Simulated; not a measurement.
Structure relaxation of BaCu

The calculation used an electronic-structure code, DFT PBE, scalar-relativistic, plane waves, PAW. Cutoff 420 eV, Γ-centred k mesh, Gaussian smearing, no spin polarisation in the final step.

BaCu was placed on the CoSn structure type (P6/mmm, No. 191), with Ba in place of Co, Cu in place of Sn, at a guessed volume.

```yaml
crystal:
  lattice:
    - [6.70512, 0.00000, 0.00000]
    - [-3.35256, 5.80681, 0.00000]
    - [0.00000, 0.00000, 5.40981]
  atoms:
    - { symbol: Ba, position: [0.50000, 0.00000, 0.00000] }
    - { symbol: Ba, position: [0.50000, 0.50000, 0.00000] }
    - { symbol: Ba, position: [0.00000, 0.50000, 0.00000] }
    - { symbol: Cu, position: [0.00000, 0.00000, 0.00000] }
    - { symbol: Cu, position: [0.33333, 0.66667, 0.50000] }
    - { symbol: Cu, position: [0.66667, 0.33333, 0.50000] }
```

Steps on the 6×6×8 mesh (6 atoms). 10 of 12 steps are shown, and the free energy counts from the last. Trial steps that were taken back and renewals of the plane-wave basis can be among the rows.

```
step  ΔF (meV/atom) V (Å³/atom) P (GPa)
   1          274.5        35.11     2.19
   2          162.3        36.86     1.43
   3           82.3        38.31     0.84
   4           41.3        39.03     0.47
   5           34.9        39.96    -0.32
   6           34.4        39.28     0.14
   8           15.8        39.53     0.88
   9            4.6        40.59     0.56
  10            0.3        42.21     0.03
  12            0.0        42.29    -0.01
```

A final relaxation ran on a 6×6×8 mesh. The relaxed crystal, P6/mmm (No. 191):

Space group P6/mmm (No. 191). a = 8.185 Å, b = 8.185 Å, c = 4.373 Å, α = 90.00°, β = 90.00°, γ = 120.00°
| atom | site | symmetry | x | y | z |
| --- | --- | --- | --- | --- | --- |
| Ba | 3f | mmm | 0.5000 | 0.0000 | 0.0000 |
| Cu | 1a | 6/mmm | 0.0000 | 0.0000 | 0.0000 |
| Cu | 2d | -6m2 | 0.3333 | 0.6667 | 0.5000 |

```
Volume per atom          : 42.29 Å³
Density                  : 3.94 g/cm³
Energy over the elements : 0.42 eV/atom
Gap on the 6×6×8 mesh    : 0 eV (a metal)
```

Energies over the elements count from the elements' standard structures at the same level, with no empirical corrections.

The final run used a 6×6×8 mesh on its 6-atom cell and 0.10 eV smearing. For metals, differences of a few meV/atom aren't resolved.

A structure relaxed within its symmetry needn't be a true minimum.

Cost: 3 runs of about 8.8 core-minutes in all, on Intel Xeon Platinum 8488C (Sapphire Rapids) (shared hosts).